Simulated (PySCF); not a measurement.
An unknown is described by computed data only.

Formula: C4H9PS.

| Property | Result |
| --- | --- |
| Dipole | 4.85 D [CAM-B3LYP/def2-SVPD] |
| Rotational structure | rotational constants A, B, C: 3.333, 1.700, 1.304 GHz [GFN2-xTB] |
| Polarisability | 94.7 au [CAM-B3LYP/def2-SVPD] |
| UV, strongest line | among the 8 lowest singlet transitions: S6 at 6.27 eV (198 nm, f = 0.036) [TDDFT CAM-B3LYP/def2-SVPD] |
| 1H NMR | chemical shifts (computed TMS as zero) by class: 6.98 (1 H), 6.68 (1 H), 6.33 (1 H), 2.02 (3 H), 1.55 (3 H) ppm [GIAO PBE0/pcSseg-1] |
| 13C NMR | chemical shifts (computed TMS as zero) by class: 148.9 (1 C), 138.6 (1 C), 22.9 (1 C), 21.8 (1 C) ppm [GIAO PBE0/pcSseg-1] |
| NMR, other nuclei | isotropic shieldings of nuclei other than C and H, by class: 326 (1 P), 781 (1 S) ppm [GIAO PBE0/pcSseg-1] |

Electronic properties: PySCF, gas phase, density fitting. Levels stand in brackets. The structure is a single GFN2-xTB conformer in the gas phase; no vibrational or solvent corrections. NMR values are class means; diastereotopic atoms form classes of their own.

**Question.** Give a SMILES that accounts for the data.

**Answer.** Numbering: `[CH2:1]=[C:2]([CH3:3])[P@H:4]([CH3:5])=[S:6]`. 4 carbons fall into 4 classes; from least to most shielded: fully substituted alkene carbon [C2] (148.9 ppm), terminal =CH2 carbon [C1] (138.6 ppm), sp3 carbon bound to phosphorus [C5] (22.9 ppm), allylic carbon [C3] (21.8 ppm). Hydrogen classes from least to most shielded: 1 H on a phosphorus bonded to 2 C, S and H, P4 (6.98 ppm), 1 H on a terminal =CH2 carbon, C1 (6.68 ppm), 1 H on a terminal =CH2 carbon, C1 (6.33 ppm), 3 H on an allylic carbon, C3 (2.02 ppm, a mean of values up to 0.5 ppm apart in this geometry), 3 H on an sp3 carbon bound to phosphorus, C5 (1.55 ppm). The other shieldings belong to: 326 ppm, phosphorus bonded to 2 C, S and H [P4]; 781 ppm, sulfur bonded to P [S6]. The optimised geometry has point group C1 and is an asymmetric top. Structure: `C=C(C)[P@H](C)=S`. Computed isomers that give other values at the same levels: `C[C@H]1C[P@@H](=S)C1` (13C chemical shifts (computed TMS as zero) by class: 48.7 (2 C), 26.0 (1 C), 24.3 (1 C) ppm); `C[C@@H]1CC[P@@H]1=S` (13C chemical shifts (computed TMS as zero) by class: 46.0 (1 C), 38.4 (1 C), 23.2 (1 C), 15.9 (1 C) ppm); `C/C=P/CSC` (13C chemical shifts (computed TMS as zero) by class: 210.4 (1 C), 37.4 (1 C), 25.1 (1 C), 20.8 (1 C) ppm). The assignments are read from this structure; whether some other isomer fits the data as well wasn't checked. The mirror image fits equally.

Shape of the structure used: `[CH2:1]=[C:2]([CH3:3])[P@H:4]([CH3:5])=[S:6]`: C1–C2–P4–C5 109°.

Wall time of the runs with 15 atoms in the input: PBE0/pcSseg-1 NMR shielding (4 runs), 25 to 74 s each; TDDFT CAM-B3LYP/def2-SVPD, 96 s. They ran on one thread (processor not recorded). The times give a sense of scale, and aren't a controlled comparison.
